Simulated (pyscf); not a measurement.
`[OH][Ga]([Cl])[Cl]` + `[H][H]` → `[Cl][GaH][Cl]` + `[OH2]`, a four-centre exchange (singlet surface; Ga–O, H–H broken, Ga–H, H–O formed). PySCF, gas phase, ωB97X-D3(BJ)/def2-SVP geometries. Energies in eV from the separated reactants.

Small-basis levels: PySCF, no dispersion term, spherical d functions. AM1 to PM7: differences of heats of formation from MOPAC, which are fitted to 298 K values and so differ in kind from electronic energies by zero-point and thermal terms. Cost: rough CPU time at the saddle relative to B3LYP/6-31G*+LANL2DZ, from one job on a shared machine.

```tsv
level	barrier	reaction energy	cost
HF/3-21G	1.30	+1.18	0.1
HF/6-31G*+LANL2DZ	1.65	+0.50	0.1
MP2/6-31G*+LANL2DZ	1.45	+0.98	0.2
SVWN5/6-31G*+LANL2DZ	0.48	+0.74	1.0
B3LYP/3-21G	0.89	+1.59	1
AM1	0.62	-0.86	–
PM6	1.95	+0.77	–
ωB97M-D3(BJ)/def2-TZVP	0.96	+0.29	–
```

Against the last row the barrier runs from -0.48 (SVWN5/6-31G*+LANL2DZ) to +0.99 eV (PM6). At SVWN5/6-31G*+LANL2DZ, B3LYP/3-21G this geometry lies under one side, so the entry may be no barrier of that level: it is a single point on another level's saddle. ωB97M-D3(BJ)/def2-TZVP has limits of its own. On the product side the descent ends in an adduct with a Ga–O contact, 0.86 eV under the separated species and 1.46 eV under the saddle at ωB97X-D3(BJ)/def2-TZVP. What is counted as broken (Ga–O) persists as a longer contact in the product adduct; parting that adduct is a step of its own. At the saddle there is also a short Ga–H contact that neither side keeps. One saddle was located; it need not be the lowest between these sides. In the def2 sets elements up to Kr have no core potential.
